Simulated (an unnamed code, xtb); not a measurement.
**Two isomers of C2H2S2**

We compare I, `C1=CSS1`, a singlet, with II, `S=C1CS1`, a singlet. Both are isolated molecules in the gas phase, relaxed with B3LYP-D3(BJ)/def2-SVP.

Quicker runs give these differences E(II) − E(I): GFN2-xTB +9.4 kcal/mol; HF/STO-3G +16.6 kcal/mol (at GFN2-xTB geometries); r2SCAN-D4/def2-SVP −4.3 kcal/mol (at GFN2-xTB geometries).

Q: Estimate E(II) − E(I) at the level CCSD(T)/def2-TZVP.

A: Calculated at CCSD(T)/def2-TZVP: E(II) − E(I) = +3.3 kcal/mol, so structure I lies lower.

Level by level:

```
                level               geometry  E(II) − E(I) (kcal/mol)  departure from the last row (kcal/mol)  job, with rough time for the two
             GFN2-xTB               GFN2-xTB                      +9.4                                    +6.1                      optimisation
            HF/STO-3G               GFN2-xTB                     +16.6                                   +13.3               single point, 0.2 s
   r2SCAN-D4/def2-SVP               GFN2-xTB                      −4.3                                    −7.6               single point, 1.5 s
B3LYP-D3(BJ)/def2-SVP  B3LYP-D3(BJ)/def2-SVP                      −1.4                                    −4.7               optimisation, 8.7 s
         HF/def2-TZVP  B3LYP-D3(BJ)/def2-SVP                      +4.7                                    +1.4           part of the CCSD(T) run
        MP2/def2-TZVP  B3LYP-D3(BJ)/def2-SVP                      +1.9                                    −1.4           part of the CCSD(T) run
    CCSD(T)/def2-TZVP  B3LYP-D3(BJ)/def2-SVP                      +3.3                                                        single point, 25 s
```

As drawn, II has 1 C=S, 1 C–C in place of 1 C=C, 1 S–S. Structure I has a 4-membered ring, II a 3-membered ring.

r2SCAN-D4/def2-SVP, B3LYP-D3(BJ)/def2-SVP put the two in the other order. The largest departure from CCSD(T)/def2-TZVP is that of HF/STO-3G, 13.3 kcal/mol.

With harmonic frequencies from B3LYP-D3(BJ)/def2-SVP (ideal gas, rigid rotor, one conformer each, 400 K, 1 atm): the zero-point term adds −0.1 kcal/mol; ΔH is +3.3 and ΔG +2.3 kcal/mol.

The correlated steps freeze 12 core orbitals. Codes used: unnamed code, xtb 6.7.1; the last row on 1 thread of AMD EPYC 9R45 96-Core Processor (Zen 5) on a shared host.
